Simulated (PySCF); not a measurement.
**[BH2F2]− (SMILES F[BH2-]F) at 6 levels**

We compute a comparison of 6 runs (PBE0/STO-3G, UPBE0/STO-3G, BCCD(T)/STO-3G, CCSDT(Q)/STO-3G, CISD/STO-3G, FCI/STO-3G) of [BH2F2]−. Input form: a Python script.

The calculation is run with PySCF 2.14.0.

7 further runs of the same task are left out: 7 set aside as unsound or not needed.

## 1. Starting point

The species is [BH2F2]− (5 atoms), meant as a singlet with charge -1. As SMILES, `F[BH2-]F`. The B2–H4 distance was set to 2.696 Å, away from the relaxed value. At this shape a bond of the SMILES string is far longer than usual.

Bond lengths: F1–B2 1.425 Å, B2–F3 1.425 Å, B2–H5 1.225 Å. Angles: F1–B2–F3 107.4°, F1–B2–H5 109.1°, F3–B2–H5 109.1°.

## 2. A single-point energy at PBE0/STO-3G (run 1)

calc.py reads:

```python
from pyscf import gto, dft

mol = gto.Mole()
mol.atom = '''
F     -1.758203     2.482558     3.134258
B      0.529310     1.329390     2.304158
F      1.236162    -0.487770     4.161305
H     -0.324938    -1.058417    -2.114509
H      2.181460     2.943934     2.155399
'''
mol.unit = 'bohr'
mol.max_memory = 1860
mol.charge = -1
mol.basis = 'sto-3g'
mol.verbose = 3
mol.build()

myscf = dft.RKS(mol, xc='pbe0')
myscf.conv_tol = 1e-10
myscf.grids.level = 5
myscf.kernel()
if not myscf.converged:
    myscf = myscf.newton().run(myscf.mo_coeff, myscf.mo_occ)

energy = myscf.e_tot
print('Final energy', energy)
```

The run is started by

```sh
OMP_NUM_THREADS=1 python calc.py
```

What it wrote:

```text
converged SCF energy = -222.112606023921
Final energy -222.1126060239211
```

Wall time 4.2 s (1 thread of Intel Xeon Platinum 8259CL at 2.50GHz (Skylake/Cascade Lake), shared host); peak memory 0.19 GiB.

## 3. The energy at UPBE0/STO-3G (run 2)

geometry.xyz reads:

```xyz
5

F     -0.930401     1.313713     1.658578
B      0.280099     0.703483     1.219308
F      0.654149    -0.258117     2.202068
H     -0.171950    -0.560090    -1.118950
H      1.154379     1.557863     1.140588
```

input.py reads:

```python
from pyscf import gto, dft

molecule = gto.Mole()
molecule.atom = 'geometry.xyz'
molecule.basis = 'sto-3g'
molecule.verbose = 3
molecule.max_memory = 1860
molecule.charge = -1
molecule.build()

mf = dft.UKS(molecule, xc='pbe0')
mf.grids.level = 5
mf.conv_tol = 1e-10
mf.kernel()
if not mf.converged:
    mf = mf.newton().run(mf.mo_coeff, mf.mo_occ)
for _ in range(3):
    mo, _, stable, _ = mf.stability(return_status=True)
    if stable:
        break
    mf.kernel(mf.make_rdm1(mo, mf.mo_occ))

e_final = mf.e_tot
print(f'total energy: {e_final:.8f} hartree')
```

The run is started by

```sh
OMP_NUM_THREADS=1 python input.py
```

What it wrote:

```text
converged SCF energy = -222.112605995823  <S^2> = 2.494005e-12  2S+1 = 1
<class 'pyscf.dft.uks.UKS'> wavefunction is stable in the internal stability analysis
total energy: -222.11260600 hartree
```

It took 13 s on 1 thread of Intel Xeon Platinum 8259CL at 2.50GHz (Skylake/Cascade Lake), shared host; peak memory 0.38 GiB.

Runs 3 to 5 aren't shown in full; the table further down has their settings and results.

## 4. A single-point energy at FCI/STO-3G (run 6)

input.xyz reads:

```xyz
5

F     -0.930401     1.313713     1.658578
B      0.280099     0.703483     1.219308
F      0.654149    -0.258117     2.202068
H     -0.171950    -0.560090    -1.118950
H      1.154379     1.557863     1.140588
```

input.py reads:

```python
from pyscf import gto, mcscf
from pyscf import fci

system = gto.Mole()
system.atom = 'input.xyz'
system.charge = -1
system.basis = 'sto-3g'
system.verbose = 3
system.max_memory = 1860
system.build()

calc0 = system.RHF()
calc0.conv_tol = 1e-10
calc0.kernel()
if not calc0.converged:
    calc0 = calc0.newton().run(calc0.mo_coeff, calc0.mo_occ)

cas = mcscf.CASCI(calc0, calc0.mo_coeff.shape[-1] - 3, (system.nelec[0] - 3, system.nelec[1] - 3))  # full CI above the frozen core
cas.fcisolver = fci.direct_spin0.FCI(system)  # even spin states alone
cas.kernel()
print('<S^2> = %.4f' % cas.fcisolver.spin_square(cas.ci, cas.ncas, cas.nelecas)[0])
etot = cas.e_tot
print('E(%s) = %.9f' % ('FCI', etot))
```

The run is started by

```sh
OMP_NUM_THREADS=1 python input.py
```

What it wrote:

```text
converged SCF energy = -221.31804908136
CASCI E = -221.460572559477  E(CI) = -84.9438020308860  S^2 = 0.0000000
<S^2> = 0.0000
E(FCI) = -221.460572559
```

Wall time 13 s (1 thread of Intel Xeon Platinum 8259CL at 2.50GHz (Skylake/Cascade Lake), shared host); peak memory 0.34 GiB.

## 5. All runs side by side

```csv
run,level,follow instability,integration grid,energy (Eh),HOMO energy (eV),LUMO energy (eV),HOMO–LUMO gap (eV),wall time
1,PBE0/STO-3G,–,5,-222.112606,5.93,9.94,4.01,4.2 s
2,UPBE0/STO-3G,yes,5,-222.112606,5.93,9.94,4.01,13 s
3,BCCD(T)/STO-3G,–,–,-221.460336,–,–,–,1.4 s
4,CCSDT(Q)/STO-3G,–,–,-221.460425,3.56,12.85,9.30,5.7 s
5,CISD/STO-3G,–,–,-221.443433,3.56,12.85,9.30,0.77 s
6,FCI/STO-3G,–,–,-221.460573,3.56,12.85,9.30,13 s
```

## 6. Results

```
                                                    quantity          value
                                         run 6: total energy  -221.46057 Eh
                  run 6: HOMO energy (Hartree–Fock orbitals)        3.56 eV
                  run 6: LUMO energy (Hartree–Fock orbitals)       12.85 eV
run 6: HOMO–LUMO gap (to an unbound level, set by the basis)        9.30 eV
          run 6: correlation energy (3 core orbitals frozen)     -142.5 mEh
```

In words: Against full CI in this basis: BCCD(T) +0.2 mEh; CCSDT(Q) +0.1 mEh; CISD +17.1 mEh. In runs 1, 2, 4, 5, 6 the HOMO lies above zero, so the outermost electron may be held by the basis alone. In runs 1, 2, 3, 4, 5, 6 the basis is minimal, so the values are rough. All runs together took 39 s, the longest 13 s.
